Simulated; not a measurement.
Input for the program: R-B3LYP/def2-TZVPP on C2H4 (SMILES C=C).

Input:
```yaml
crystal:
  periodic: [false, false, false]
  atoms:
    - {symbol: C, position_ang: [-0.66211610, -0.00498010, -0.01848984]}
    - {symbol: C, position_ang: [0.66211610, 0.00498010, 0.01848984]}
    - {symbol: H, position_ang: [-1.23897094, 0.91117783, -0.00781426]}
    - {symbol: H, position_ang: [-1.22364082, -0.92970034, -0.06095512]}
    - {symbol: H, position_ang: [1.23897094, -0.91117783, 0.00781426]}
    - {symbol: H, position_ang: [1.22364082, 0.92970034, 0.06095512]}
basis:
  gaussian:
    orbitals: def2-TZVPP
hamiltonian:
  xc: {name: B3LYP}
accuracy: high
phonons: {}
scf: {lower_state_search: off}
```

### Question
Give the final energy of this run.

### Answer
-78.6254 hartree.

### Question
How many basis functions does it have, and what does it roughly cost on one machine?

### Answer
118 functions; around 40 core-seconds (rough).
